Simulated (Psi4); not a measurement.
Complex: HCl (SMILES Cl) (first 2 atoms) with H2S (SMILES S); geometry from B3LYP-D3(BJ)/def2-TZVP.
(charge 0, multiplicity 1):
```tsv
atom	x (Å)	y (Å)	z (Å)
Cl	0.5536	0.1862	-0.6266
H	0.4726	0.3489	0.6605
S	0.2802	0.4293	3.0391
H	-0.8509	-0.2950	3.0163
H	1.0503	-0.6622	3.1824
```

Calculation: SAPT0/jun-cc-pV(D+d)Z (Psi4).

Task: Give the four SAPT terms and the total, and say what mostly holds the pair together.

Result: electrostatics -6.44, exchange 9.19, induction -3.41, dispersion -1.96, total -2.62 kcal/mol; the largest attraction is electrostatics.
